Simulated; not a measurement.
Results of PBE (PAW) for rock-salt ScN.

A relaxed, unreconstructed slab of the (100) face has 12 atoms, two equal faces of 10.176 Å² each and an energy of -15140.3009 eV. A bulk cell of 4 atoms with the same orientation and in-plane k mesh has -5047.2633 eV. Energies are extrapolated to zero smearing.

Run with plane-wave cutoff 500 eV, 14×14×1 k mesh (along the axes of the cell as run), Fermi–Dirac smearing 0.05 eV, scalar-relativistic PAW data made under PBE.

Worked out: γ = (E_slab − N E_bulk per atom)/2A = [-15140.3009 − 12 × (-5047.2633/4)]/(2 × 10.176) = 0.0732 eV/Å². With 16.022 J/m² per eV/Å² this is 1.17 J/m², or 0.74 eV per surface cell and face.
